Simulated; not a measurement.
System: CH$_{2}$Cl$_{2}$, charge 0, singlet. CH2Cl2 (dichloromethane, SMILES ClCCl).
B3LYP-D3(BJ)/def2-TZVP minimum from the program:
```xyz
5

C      0.0039     0.0052     0.7673
Cl    -0.0175     1.4825    -0.2263
Cl     0.0153    -1.4855    -0.2061
H     -0.8904    -0.0005     1.3784
H      0.9045     0.0193     1.3690
```
Charge 0, spin multiplicity 1.

Atomisation energy term by term, kcal/mol (programs: the program). UHF or UKS for unpaired electrons; spin-orbit terms are left out. Cores are frozen in correlated methods. Rows without X2C or -DK are non-relativistic. CBS(X,Y): correlation extrapolated as X^-3, Hartree-Fock from the larger set (Q,5: extrapolated as (X+1)exp(-9√X)). A bracket is a step between two methods taken in the basis named. 'core' is core correlation in cc-pwCVTZ (1s frozen past Ne), 'X2C' scalar relativity in cc-pVTZ-DK, both at CCSD(T). Where a partner has so few electrons that a lower coupled-cluster level is exact, that level stands in.

```json
[
 {"term": "Hartree-Fock", "basis": "CBS(cc-pV(Q+d)Z,cc-pV(5+d)Z)", "kcal/mol": "262.49"},
 {"term": "CCSD correlation", "basis": "CBS(cc-pV(Q+d)Z,cc-pV(5+d)Z)", "kcal/mol": "99.84"},
 {"term": "(T)", "basis": "CBS(cc-pV(Q+d)Z,cc-pV(5+d)Z)", "kcal/mol": "8.70"},
 {"term": "CCSDT(Q) - CCSD(T)", "basis": "cc-pV(D+d)Z", "kcal/mol": "0.33"},
 {"term": "core correlation", "basis": "cc-pwCVTZ", "kcal/mol": "1.38"},
 {"term": "scalar relativity", "basis": "X2C, cc-pVTZ-DK", "kcal/mol": "-0.54"},
 {"term": "minus zero-point energy", "basis": "B3LYP-D3(BJ)/def2-TZVP, harmonic", "kcal/mol": "-18.36"},
 {"term": "sum: D0", "basis": "", "kcal/mol": "353.8"}
]
```
